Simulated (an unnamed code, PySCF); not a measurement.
Reaction (SMILES): SC1CCCCC1 + 7 [H][H] (H2) → 6 C (CH4) + S (H2S)
Structures are relaxed separately at B3LYP-D3(BJ)/def2-TZVP in the unnamed code, one conformer each, not searched for the lowest. Frequencies are from the unnamed code or PySCF.

Quantity: energy of full hydrogenation (enthalpy at 298 K, with B3LYP-D3(BJ) rigid-rotor harmonic-oscillator terms), in kcal/mol. Correlated levels leave the core frozen unless marked. No spin-orbit coupling. No relativistic terms. CBS marks a two-point X^-3 extrapolation of the correlation energy; Hartree-Fock from the larger set. The bracket is a focal-point correction in the basis named.

From measured enthalpies of formation at 298 K: -88.8 kcal/mol (SC1CCCCC1 -23.0, CRC Handbook; [H][H] (H2) 0.0, ATcT 1.112; C (CH4) -17.8, ATcT 1.112; S (H2S) -4.9, G2/97 table). It holds spin-orbit effects, and any other conformers, which the calculations lack, and core correlation, which the frozen-core levels lack. This is an older compilation, not checked against later work.

| level | program | energy of full hydrogenation (kcal/mol) | error against measurement |
|---|---|---|---|
| PBE-D4/def2-TZVPD | unnamed code + dftd4 | -85.7 | 3.1 |
| B97M-V/def2-TZVPD | unnamed code | -100.4 | -11.6 |
| B3LYP/def2-TZVPD | unnamed code | -106.4 | -17.6 |
| PBE0-D3(BJ)/def2-TZVPD | unnamed code + dftd3 | -90.4 | -1.6 |
| LC-wPBE-D3(BJ)/def2-TZVPD | unnamed code + dftd3 | -89.1 | -0.3 |
| wB97M-V/def2-TZVPD | unnamed code | -89.9 | -1.1 |
| B2PLYP-D4/def2-TZVPD | unnamed code + dftd4 | -90.6 | -1.8 |
| CCSD/aug-cc-pV(T+d)Z | unnamed code | -94.9 | -6.1 |
| CCSD(T)/cc-pV(T+d)Z | unnamed code | -90.7 | -1.9 |
| RI-MP2/CBS(aug-cc-pV(T+d)Z,aug-cc-pV(Q+d)Z)+[CCSD(T)-MP2]/aug-cc-pV(T+d)Z | unnamed code | -88.3 | 0.5 |
